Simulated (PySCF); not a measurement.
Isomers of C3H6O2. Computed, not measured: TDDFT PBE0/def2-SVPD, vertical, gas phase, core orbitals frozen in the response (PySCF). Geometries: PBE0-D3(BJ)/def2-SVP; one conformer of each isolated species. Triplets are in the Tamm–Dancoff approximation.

A. `COCC=O`
B. `C1COCO1`
C. `OC1COC1`

Lowest singlet levels (six at most, fewer where fewer were computed) with oscillator strengths:

1. 180 nm (f 0.039); 176 nm (f 0.001); 174 nm (f 0.021); 164 nm (f 0.014); 159 nm (f 0.000); 158 nm (f 0.017); T1 6.64 eV
2. 304 nm (f 0.000); 208 nm (f 0.001); 176 nm (f 0.007); 169 nm (f 0.019); 165 nm (f 0.047); 161 nm (f 0.012); T1 3.47 eV
3. 178 nm (f 0.032); 164 nm (f 0.000); 160 nm (f 0.000); 159 nm (f 0.000); 152 nm (f 0.000); 150 nm (f 0.009); T1 6.78 eV

Question: Match each spectrum to its molecule.

Answer: 1 = C, 2 = A, 3 = B.
- A: S1 at 4.08 eV, HOMO→LUMO (93%); Löwdin shares by element: HOMO oxygen 60%, carbon 25% or more (atoms not listed hold the other 16%); LUMO carbon 50% or more, oxygen 34% or more, hydrogen 6% or more; HOMO -7.43 and LUMO -1.15 eV.
- B: S1 at 6.95 eV, HOMO→LUMO (96%); Löwdin shares by element: HOMO oxygen 56%, carbon 13% or more, hydrogen 8% or more (atoms not listed hold the other 22%); LUMO carbon 47%, hydrogen 9% or more (atoms not listed hold the other 44%); HOMO -7.43 and LUMO 0.72 eV.
- C: S1 at 6.87 eV, HOMO→LUMO (93%); Löwdin shares by element: HOMO oxygen 57% or more, carbon 19% or more, hydrogen 6% or more (atoms not listed hold the other 18%); LUMO oxygen 25% or more, carbon 20% or more, hydrogen 19% or more (atoms not listed hold the other 36%); HOMO -7.54 and LUMO 0.47 eV; point group Cs, 1 of its 6 listed states under f = 0.0005.
B and C have S1 within 0.08 eV of each other; their strongest listed levels stand at 6.95 eV (f 0.032) and 6.87 eV (f 0.039).

Run times: 3 timed runs behind this (TDDFT PBE0/def2-SVPD; inputs of 11 atoms) needed 22 to 56 s of wall time each, on one thread (processor not recorded).
